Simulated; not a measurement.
**C4H4O (SMILES C#COC=C) at 6 levels**

Aim: a comparison of 6 runs (HF/STO-3G, HF/3-21G, B3LYP/cc-pVDZ, BHLYP/cc-pVDZ, wB97M-V/cc-pVDZ, MP2/cc-pVDZ) of C4H4O. 

The calculation is run with an electronic-structure code.

49 further runs of the same task are left out: 49 set aside as unsound or not needed. Runs told in other sessions of the task aren't counted.

## 1. Starting point

The species is C4H4O (9 atoms), meant as a singlet with charge 0. SMILES: `C#COC=C`. One bond was lengthened or shortened from a relaxed shape.

Bond lengths: C1–C2 1.198 Å, C2–O3 1.295 Å, O3–C4 1.384 Å, C4–C5 1.319 Å, C1–H6 1.063 Å, C4–H7 1.081 Å, C5–H8 1.243 Å, C5–H9 1.083 Å. Angles: C1–C2–O3 177.5°, C2–O3–C4 118.3°, O3–C4–C5 125.6°, C2–C1–H6 179.3°, O3–C4–H7 109.0°, C5–C4–H7 125.4°, C4–C5–H8 119.0°, C4–C5–H9 121.9°, H8–C5–H9 119.1°.

## 2. The energy at HF/STO-3G (run 1)

The input, job.yaml:

```yaml
crystal:
  periodic: [false, false, false]
  atoms:
    - symbol: C
      position_ang: [0.763677, 2.099638, 0.907907]
    - symbol: C
      position_ang: [1.000477, 1.086838, 0.314007]
    - symbol: O
      position_ang: [1.309477, 0.008238, -0.332993]
    - symbol: C
      position_ang: [0.314177, -0.924062, -0.566393]
    - symbol: C
      position_ang: [-0.943523, -0.816262, -0.185093]
    - symbol: H
      position_ang: [0.565077, 3.001638, 1.433507]
    - symbol: H
      position_ang: [0.733777, -1.756962, -1.112693]
    - symbol: H
      position_ang: [-1.736800, -1.731900, -0.461900]
    - symbol: H
      position_ang: [-1.304423, 0.045738, 0.361507]
basis:
  gaussian: {orbitals: STO-3G}
hamiltonian: {xc: hf}
accuracy: high
output: {orbitals: {seedname: orbitals}}
```

On the command line:

```
$ dft run job.yaml --threads 1 --pin off --max-ram 2610MiB --events-out events.jsonl --progress --plain --runs-dir runs
```

The program printed:

```text
Warning: RAYON_NUM_THREADS=1 ignored (pool sized by the plan → 1); use --threads N
Functional definition: HF
  name "HF"
  exchange = exact_x
  correlation = 0
580 factors; integrals over basis functions are off by at most 2.3e-9 eV
mean field evaluation 1: about -6137.5051 eV, gradient 2.1e1 eV
mean field evaluation 2: about -6137.6542 eV, gradient 2.1e1 eV
mean field evaluation 4: about -6139.1359 eV, gradient 3.2e0 eV
mean field evaluation 8: about -6139.1749 eV, gradient 9.5e-5 eV
mean field -6139.17347920 eV, -225.6104640794 hartree, gradient 2.6e-8 eV, S^2 0.000000; 0 other end points of the search recorded, 0 dependent functions left out
reference -6139.17347920 eV, -225.6104640794 hartree; 18, 18 occupied and 11, 11 virtual orbitals, 580 factors
Total energy: -6139.17347920 eV, -225.6104640794 hartree
```

Wall time 0.22 s (1 thread of Arm Neoverse V2, shared host).

## 3. The energy at HF/3-21G (run 2)

The input, in.yaml:

```yaml
crystal:
  periodic: [false, false, false]
  atoms:
    - {symbol: C, position_ang: [0.763677, 2.099638, 0.907907]}
    - {symbol: C, position_ang: [1.000477, 1.086838, 0.314007]}
    - {symbol: O, position_ang: [1.309477, 0.008238, -0.332993]}
    - {symbol: C, position_ang: [0.314177, -0.924062, -0.566393]}
    - {symbol: C, position_ang: [-0.943523, -0.816262, -0.185093]}
    - {symbol: H, position_ang: [0.565077, 3.001638, 1.433507]}
    - {symbol: H, position_ang: [0.733777, -1.756962, -1.112693]}
    - {symbol: H, position_ang: [-1.736800, -1.731900, -0.461900]}
    - {symbol: H, position_ang: [-1.304423, 0.045738, 0.361507]}
basis:
  gaussian:
    orbitals: 3-21G.json
hamiltonian:
  xc: hf
accuracy: high
output: {orbitals: {seedname: orbitals}}
```

The basis set 3-21G is read from a file made from the Basis Set Exchange's data (not shown).

On the command line:

```
$ dft run in.yaml --threads 1 --pin off --max-ram 2610MiB --events-out events.jsonl --progress --plain --runs-dir runs
```

The program printed:

```text
Warning: RAYON_NUM_THREADS=1 ignored (pool sized by the plan → 1); use --threads N
[... 4 set-up lines as earlier in the session ...]
1214 factors; integrals over basis functions are off by at most 3.7e-9 eV
mean field evaluation 1: about -6181.3407 eV, gradient 2.7e1 eV
mean field evaluation 2: about -6181.8543 eV, gradient 2.7e1 eV
mean field evaluation 4: about -6183.9145 eV, gradient 4.5e0 eV
mean field evaluation 8: about -6183.9790 eV, gradient 4.2e-4 eV
mean field -6183.97896921 eV, -227.2570354671 hartree, gradient 2.4e-8 eV, S^2 0.000000; 0 other end points of the search recorded, 0 dependent functions left out
reference -6183.97896921 eV, -227.2570354671 hartree; 18, 18 occupied and 35, 35 virtual orbitals, 1214 factors
Total energy: -6183.97896921 eV, -227.2570354671 hartree
```

It took 0.48 s on 1 thread of Arm Neoverse V2, shared host; peak memory 0.11 GiB.

Runs 3 to 5 aren't shown in full; the table further down has their settings and results.

## 4. The energy at MP2/cc-pVDZ (run 6)

The input, run.yaml:

```yaml
crystal:
  periodic: [false, false, false]
  atoms:
    - symbol: C
      position_ang: [0.763677, 2.099638, 0.907907]
    - symbol: C
      position_ang: [1.000477, 1.086838, 0.314007]
    - symbol: O
      position_ang: [1.309477, 0.008238, -0.332993]
    - symbol: C
      position_ang: [0.314177, -0.924062, -0.566393]
    - symbol: C
      position_ang: [-0.943523, -0.816262, -0.185093]
    - symbol: H
      position_ang: [0.565077, 3.001638, 1.433507]
    - symbol: H
      position_ang: [0.733777, -1.756962, -1.112693]
    - symbol: H
      position_ang: [-1.736800, -1.731900, -0.461900]
    - symbol: H
      position_ang: [-1.304423, 0.045738, 0.361507]
basis:
  gaussian:
    orbitals: cc-pVDZ
correlation:
  method: mp2
  frozen_orbitals: {C: 1, H: 0, O: 1}
accuracy: high
```

On the command line:

```
$ dft run run.yaml --threads 1 --pin off --max-ram 2610MiB --events-out events.jsonl --progress --plain --runs-dir runs
```

The program printed:

```text
Warning: RAYON_NUM_THREADS=1 ignored (pool sized by the plan → 1); use --threads N
[... 4 set-up lines as earlier in the session ...]
2047 factors; integrals over basis functions are off by at most 3.2e-9 eV
mean field evaluation 1: about -6215.9892 eV, gradient 3.0e1 eV
mean field evaluation 2: about -6216.2599 eV, gradient 3.0e1 eV
mean field evaluation 4: about -6218.8183 eV, gradient 5.2e0 eV
mean field evaluation 8: about -6218.9025 eV, gradient 1.2e-1 eV
mean field evaluation 16: about -6218.9026 eV, gradient 1.4e-8 eV
mean field -6218.90261454 eV, -228.5404557607 hartree, gradient 1.4e-8 eV, S^2 0.000000; 0 other end points of the search recorded, 0 dependent functions left out
5 core orbitals not correlated: weight in the atoms' cores, before any rotation towards them, 1.000 or more for the frozen orbitals, at most 0.000 for the correlated occupied ones
reference -6218.90261454 eV, -228.5404557607 hartree; 13, 13 occupied and 72, 72 virtual orbitals, 2047 factors
second order -18.92937442 eV of doubles, -0.00000000 eV of singles
Total energy: -6237.83198896 eV, -229.2360974397 hartree
```

Wall time 2.7 s (1 thread of Arm Neoverse V2, shared host); peak memory 0.24 GiB.

## 5. Overview of the runs

```tsv
run	level	frozen core orbitals	energy (Eh)	HOMO energy (eV)	LUMO energy (eV)	HOMO–LUMO gap (eV)	wall time
1	HF/STO-3G	–	-225.610464	-7.42	8.33	15.75	0.22 s
2	HF/3-21G	–	-227.257035	-9.67	4.65	14.31	0.48 s
3	B3LYP/cc-pVDZ	–	-229.928098	-6.65	0.09	6.74	6.3 s
4	BHLYP/cc-pVDZ	–	-229.789002	-7.99	1.50	9.49	7.5 s
5	wB97M-V/cc-pVDZ	–	-229.837071	-9.12	2.54	11.66	59 s
6	MP2/cc-pVDZ	5	-229.236097	–	–	–	2.7 s
```

## 6. What came out

| quantity | value |
| --- | --- |
| run 6: total energy | -229.23610 Eh |
| run 6: correlation energy (5 core orbitals frozen) | -695.6 mEh |

What this shows: Over runs 1, 2, 3, 4, 5 the HOMO–LUMO gap runs from 6.74 eV (B3LYP/cc-pVDZ) to 15.75 eV (HF/STO-3G). The two ends differ in method and basis. Totals of different functionals can't be ranked against each other. In run 1 the basis is minimal, so the values are rough. All runs together took 77 s, the longest 59 s.
